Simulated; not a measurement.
The input, for the program:

```yaml
crystal:
  periodic: [false, false, false]
  atoms:
    - {symbol: C, position_ang: [-0.018381, -0.773290, 1.623474]}
    - {symbol: P, position_ang: [-0.019214, 0.538053, 0.644037]}
    - {symbol: P, position_ang: [0.028750, -0.203185, -1.359574]}
    - {symbol: H, position_ang: [-0.074027, -1.075805, 2.642850]}
basis:
  gaussian: {orbitals: cc-pVDZ}
magnetization: {spin_polarized: false, initial_magnetization: 3}
correlation: {active_space: {ras: {orbitals: [6, 3, 35], electrons: 15, max_holes: 2, max_particles: 2}, fixed_orbitals: true}}
accuracy: high
```

```sh
$ dft run in.yaml --threads 1 --pin off --events-out ev --progress --plain --max-ram 2393MiB
```

Output:

```
1162 factors; integrals over basis functions are off by at most 3.3e-9 eV
mean field evaluation 1: about -19584.6863 eV, gradient 1.7e1 eV
mean field evaluation 2: about -19584.7438 eV, gradient 1.7e1 eV
mean field evaluation 4: about -19586.5754 eV, gradient 3.4e0 eV
mean field evaluation 8: about -19586.8911 eV, gradient 9.2e-1 eV
mean field evaluation 16: about -19586.9078 eV, gradient 2.9e-8 eV
mean field evaluation 32: about -19586.0727 eV, gradient 4.5e0 eV
mean field -19586.90781462 eV, -719.8055857045 hartree, gradient 3.1e-8 eV, S^2 3.750000; 5 other end points of the search recorded, 0 dependent functions left out
reference -19586.90781462 eV, -719.8055857045 hartree; 20, 17 occupied and 35, 38 virtual orbitals, 1162 factors
state -19595.33870022 eV, -720.1154150355 hartree
Total energy: -19595.33870022 eV, -720.1154150355 hartree
```

Ran on 1 thread of Arm Neoverse V1, shared host: 32 s wall, 0.2 GiB peak host memory.
